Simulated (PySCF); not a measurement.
Gas-phase reaction: Cl2 + 2 C2H3 (vinyl) + C2Cl4 = 3 t-C2H2Cl2

Method: PySCF energies (xtb for GFN2) plus ideal-gas RRHO corrections (1 bar). † marks an energy on the PBE0/def2-TZVP geometry and frequencies; other levels use their own. 6-31G* has spherical d functions here. Open shells (unrestricted): C2H3 (vinyl) (multiplicity 2); the rest are closed-shell singlets. GFN2 has no spin-polarisation term. B3LYP is the form with VWN-RPA correlation.

ωB97M-V/def2-TZVP† gives ΔH°(298 K) = -572 kJ.

Q: What do B3LYP/6-31G*, GFN2-xTB, ωB97X-V/def2-TZVP† give?

A: B3LYP/6-31G*: -589 kJ; GFN2-xTB: -624 kJ; ωB97X-V/def2-TZVP†: -578 kJ. For scale, ΔH°(298 K) is -572 kJ at this level, -578 kJ at ωB97X-V/def2-TZVP†, and runs from -625 to -534 kJ over the 14 levels computed.
